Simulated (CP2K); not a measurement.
# [BF2]+ (SMILES F[B+]F) at B3LYP/6-31G(d) (spherical functions)

What is the vertical ionisation energy of [BF2]+ at B3LYP/6-31G* (spherical functions)? 

Program for the calculation: CP2K 2026.2.

10 further runs of the same task are left out: 7 that didn't finish, 3 set aside as unsound or not needed. Runs told in other sessions of the task aren't counted.

### 1 The structure to begin with

The species is [BF2]+ (3 atoms), meant as a singlet with charge +1. As SMILES, `F[B+]F`. Geometry: relaxed at PBE0-D4/def2-TZVP.

Bond lengths: F1–B2 1.226 Å, B2–F3 1.226 Å. Angles: F1–B2–F3 180.0°.

### 2 The energy at B3LYP/6-31G(d) (spherical functions)

molecule.xyz reads:

```xyz
3

F      0.329710     1.140520     0.307700
B      0.000000     0.000000     0.000000
F     -0.329720    -1.140520    -0.307700
```

run.inp reads:

```
&FORCE_EVAL
 METHOD Quickstep
 &DFT
  BASIS_SET_FILE_NAME ./6_31gs.basis
  POTENTIAL_FILE_NAME POTENTIAL
  CHARGE 1
  &QS
   METHOD GAPW
   EPS_DEFAULT 1.0E-10
  &END QS
  &MGRID
   CUTOFF 280
   REL_CUTOFF 50
   NGRIDS 4
  &END MGRID
  &POISSON
   PERIODIC NONE
   POISSON_SOLVER MULTIPOLE
  &END POISSON
  &SCF
   SCF_GUESS ATOMIC
   EPS_SCF 1.0E-07
   MAX_SCF 80
   ADDED_MOS 10
   &DIAGONALIZATION
    ALGORITHM STANDARD
   &END DIAGONALIZATION
   &MIXING
    METHOD DIRECT_P_MIXING
    ALPHA 0.4
   &END MIXING
  &END SCF
  &XC
   &XC_FUNCTIONAL
    &HYB_GGA_XC_B3LYP
    &END HYB_GGA_XC_B3LYP
   &END XC_FUNCTIONAL
   &HF
    FRACTION 0.2
    &SCREENING
     EPS_SCHWARZ 1.0E-10
    &END SCREENING
    &MEMORY
     MAX_MEMORY 1050
    &END MEMORY
   &END HF
  &END XC
  &PRINT
   &MOMENTS
    PERIODIC F
    REFERENCE COM
    MAX_MOMENT 1
   &END MOMENTS
   &MO ON
    ENERGIES T
    OCCUPATION_NUMBERS T
    NDIGITS 6
    &EACH
     QS_SCF 0
    &END EACH
    ADD_LAST NUMERIC
   &END MO
   &LOWDIN ON
   &END LOWDIN
   &HIRSHFELD OFF
   &END HIRSHFELD
  &END PRINT
 &END DFT
 &SUBSYS
  &CELL
   ABC 7.7 9.3 7.6
   PERIODIC NONE
  &END CELL
  &TOPOLOGY
   COORD_FILE_NAME molecule.xyz
   COORD_FILE_FORMAT XYZ
   &CENTER_COORDINATES
   &END CENTER_COORDINATES
  &END TOPOLOGY
  &KIND F
   BASIS_SET 6-31Gs
   POTENTIAL ALL
   LEBEDEV_GRID 194
   RADIAL_GRID 100
  &END KIND
  &KIND B
   BASIS_SET 6-31Gs
   POTENTIAL ALL
   LEBEDEV_GRID 194
   RADIAL_GRID 100
  &END KIND
 &END SUBSYS
&END FORCE_EVAL
&GLOBAL
 PROJECT run
 RUN_TYPE ENERGY
 PRINT_LEVEL MEDIUM
&END GLOBAL
```

Run with:

```console
$ OMP_NUM_THREADS=1 cp2k.psmp -i run.inp > run.out 2>&1
```

What it wrote, cut to the lines that bear on the results:

```text
CP2K| version string:                                       CP2K version 2026.2
[...]
 GLOBAL| Method name                                                        CP2K
[...]
 GLOBAL| Run type                                                         ENERGY
[...]
 DFT| Spin restricted Kohn-Sham (RKS) calculation                            RKS
 DFT| Multiplicity                                                             1
[...]
 DFT| Charge                                                                   1
[...]
 FUNCTIONAL| HYB_GGA_XC_B3LYP:
[...]
 QS| Method:                                                                GAPW
[...]
 QS| Density cutoff [a.u.]:                                                140.0
[...]
 QS| Relative density cutoff [a.u.]:                                        25.0
[...]
                             - Atoms:                                          3
[...]
                             - Spherical basis functions:                     42
[...]
 Number of electrons:                                                         22
[...]
     1 P_Mix/Diag. 0.40E+00    1.4     0.85274759      -219.2444408133 -2.19E+02
[...]
    13 DIIS/Diag.  0.18E-06    0.7     0.00000006      -224.2493798486  2.56E-13
  *** SCF run converged in    13 steps ***
[...]
  Overlap energy of the core charge distribution:               0.00007142269272
  Self energy of the core charge distribution:               -225.37911717840331
  Core Hamiltonian energy:                                    -16.14835904778507
  Hartree energy:                                              30.15216980481205
  Exchange-correlation energy:                                 -6.48426708562501
  Hartree-Fock Exchange energy:                                -4.75107689805425
[...]
                     Mulliken Population Analysis
 #  Atom  Element  Kind  Atomic population                           Net charge
       1     F        1          8.960733                              0.039267
       2     B        2          4.078531                              0.921469
       3     F        1          8.960736                              0.039264
 # Total charge                             22.000000                  1.000000
[...]
  Dipole moment [Debye]
    X=  0.2745878E-04 Y=  0.5022589E-05 Z=  0.1365843E-05  Total=      0.0000279
 ENERGY| Total FORCE_EVAL ( QS ) energy [hartree]           -224.249379848574961
[...]
```

It took 10 s on 1 thread of Arm Neoverse V1, shared host; peak memory 0.38 GiB.

### 3 Doublet [BF2]2+ at the same level

job.inp reads:

```
&FORCE_EVAL
   METHOD Quickstep
   &DFT
      BASIS_SET_FILE_NAME ./6_31gs.basis
      POTENTIAL_FILE_NAME POTENTIAL
      CHARGE 2
      MULTIPLICITY 2
      UNRESTRICTED_KOHN_SHAM T
      ! Quickstep
      &QS
         METHOD GAPW
         EPS_DEFAULT 1.0E-10
      &END
      ! real-space grids
      &MGRID
         CUTOFF 280
         REL_CUTOFF 50
         NGRIDS 4
      &END
      &POISSON
         PERIODIC NONE
         POISSON_SOLVER MULTIPOLE
      &END
      &SCF
         SCF_GUESS ATOMIC
         EPS_SCF 1.0E-06
         MAX_SCF 80
         ADDED_MOS 3
         LEVEL_SHIFT 0.3
         &DIAGONALIZATION
            ALGORITHM STANDARD
         &END
         &MIXING
            METHOD DIRECT_P_MIXING
            ALPHA 0.4
         &END
      &END
      ! functional
      &XC
         &XC_FUNCTIONAL
            &HYB_GGA_XC_B3LYP
            &END
         &END
         &HF
            FRACTION 0.2
            &SCREENING
               EPS_SCHWARZ 1.0E-10
            &END
            &MEMORY
               MAX_MEMORY 1050
            &END
         &END
      &END
      ! extra output
      &PRINT
         &MOMENTS
            PERIODIC F
            REFERENCE COM
            MAX_MOMENT 1
         &END
         &MO ON
            ENERGIES T
            OCCUPATION_NUMBERS T
            NDIGITS 6
            &EACH
               QS_SCF 0
            &END
            ADD_LAST NUMERIC
         &END
         &LOWDIN ON
         &END
         &HIRSHFELD OFF
         &END
         &MO_MOLDEN ON
            NDIGITS 8
         &END
      &END
   &END
   &SUBSYS
      ! box in angstrom
      &CELL
         ABC 7.7 9.3 7.6
         PERIODIC NONE
      &END
      &COORD
         F      4.179715     5.790520     4.107700
         B      3.850005     4.650000     3.800000
         F      3.520285     3.509480     3.492300
      &END
      &KIND F
         BASIS_SET 6-31Gs
         POTENTIAL ALL
         LEBEDEV_GRID 194
         RADIAL_GRID 100
      &END
      &KIND B
         BASIS_SET 6-31Gs
         POTENTIAL ALL
         LEBEDEV_GRID 194
         RADIAL_GRID 100
      &END
   &END
&END

&GLOBAL
   PROJECT job
   RUN_TYPE ENERGY
   PRINT_LEVEL MEDIUM
&END
```

Run with:

```console
$ OMP_NUM_THREADS=1 cp2k.psmp -i job.inp > job.out 2>&1
```

What it wrote, cut to the lines that bear on the results:

```text
CP2K| version string:                                       CP2K version 2026.2
[...]
 GLOBAL| Method name                                                        CP2K
[...]
 GLOBAL| Run type                                                         ENERGY
[...]
 DFT| Spin unrestricted (spin-polarized) Kohn-Sham calculation               UKS
 DFT| Multiplicity                                                             2
[...]
 DFT| Charge                                                                   2
[...]
 FUNCTIONAL| HYB_GGA_XC_B3LYP:
[...]
 QS| Method:                                                                GAPW
[...]
 QS| Density cutoff [a.u.]:                                                140.0
[...]
 QS| Relative density cutoff [a.u.]:                                        25.0
[...]
                             - Atoms:                                          3
[...]
                             - Spherical basis functions:                     42
[...]
 Number of electrons:                                                         11
[...]
     1 P_Mix/Diag. 0.40E+00    1.9     0.42766674      -212.8723133136 -2.13E+02
[...]
    47 DIIS/Diag.  0.55E-05    1.2     0.00000090      -223.2901052926 -1.39E-10
  *** SCF run converged in    47 steps ***
[...]
  Overlap energy of the core charge distribution:               0.00007142269272
  Self energy of the core charge distribution:               -225.37911717840331
  Core Hamiltonian energy:                                    -16.88956153193471
  Hartree energy:                                              31.44042888990998
  Exchange-correlation energy:                                 -6.15210792961479
  Hartree-Fock Exchange energy:                                -4.64778473778490
[...]
  Ideal and single determinant S**2 :                    0.750000       0.766087
[...]
                     Mulliken Population Analysis
 #  Atom  Element  Kind  Atomic population (alpha,beta) Net charge  Spin moment
       1     F        1         4.561611     4.005287     0.433102     0.556324
       2     B        2         1.876774     1.989430     1.133795    -0.112656
       3     F        1         4.561615     4.005283     0.433102     0.556332
 # Total charge and spin       11.000000    10.000000     2.000000     1.000000
[...]
 ENERGY| Total FORCE_EVAL ( QS ) energy [hartree]           -223.290105292605404
[...]
```

Run time: 58 s. Hardware: 1 thread of Arm Neoverse V1, shared host; peak memory 0.45 GiB.

### 4 Summary of results

At B3LYP/6-31G* (spherical functions):

```
                                            quantity          value
                        singlet [BF2]+: total energy  -224.24938 Eh
                         singlet [BF2]+: HOMO energy      -22.16 eV
                         singlet [BF2]+: LUMO energy       -8.48 eV
                       singlet [BF2]+: HOMO–LUMO gap       13.67 eV
                       doublet [BF2]2+: total energy  -223.29011 Eh
 doublet [BF2]2+: HOMO energy (highest over α and β)      -32.93 eV
  doublet [BF2]2+: LUMO energy (lowest over α and β)      -30.05 eV
                               doublet [BF2]2+: ⟨S²⟩          0.766
vertical ionisation energy (to the doublet dication)      26.103 eV
```

In words: Removing an electron at fixed nuclei costs 26.10 eV (602 kcal/mol). −ε(HOMO) before ionisation, 22.16 eV, is 3.95 eV below this ionisation energy.
